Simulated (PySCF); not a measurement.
How the method moves the bond dissociation enthalpies of cyclopentadiene

Structure: `C1=CCC=C1` (C5H6). Numbering: `[CH:1]1=[CH:2][CH2:3][CH:4]=[CH:5]1` These are map numbers, not IUPAC locants.

All levels share the PBE0-D3(BJ)/def2-SVP structures and the GFN2-xTB thermal terms; only the single-point energies (PySCF) change. Values are bond dissociation enthalpies (298 K, kJ/mol).

```csv
level,C3–H,time
HF/def2-TZVP,228,2.6 min
PBE0-D3(BJ)/def2-SV(P),321,22 s
r2SCAN-D3(BJ)/def2-TZVP (grid 3),322,4 min
BHandHLYP/def2-TZVP,325,87 s
PBE0-D3(BJ)/def2-SVP,327,26 s
PBE0-D3(BJ)/aug-cc-pVDZ,327,65 s
PBE0-D3(BJ)/def2-TZVP,328,–
PBE0-D3(BJ)/def2-TZVPP,329,110 s
PBE0-D3(BJ)/cc-pVTZ,329,110 s
PBE0-D3(BJ)/pcseg-1,329,25 s
PBE0-D3(BJ)/6-31G*,330,22 s
"PBE0-D3(BJ)/6-311++G(2d,2p)",330,81 s
M06-2X/def2-TZVP (grid 3),339,3.3 min
ωB97M-D3(BJ)/def2-TZVP (grid 3),339,3.5 min
```

Times are wall times for all single points of a level on 1 thread of Arm Neoverse N1, a shared host; the dash marks the run that also made the structures. r2SCAN ran on a slower path of this set-up, which computes the density-fitting integrals anew in every SCF cycle while the other levels store them. So the times needn't show the usual order of cost, and those levels read slower than they are.

Hartree-Fock leaves out electron correlation, so its bond energies come out too low, often by 100 kJ/mol or more.

The spread: 112 kJ/mol, from 228 to 339.

Known limits: radicals beside a multiple bond are drawn in one resonance form, and their spin spreads.

Differences come from unrounded values, so a last digit can differ from that of the printed terms.
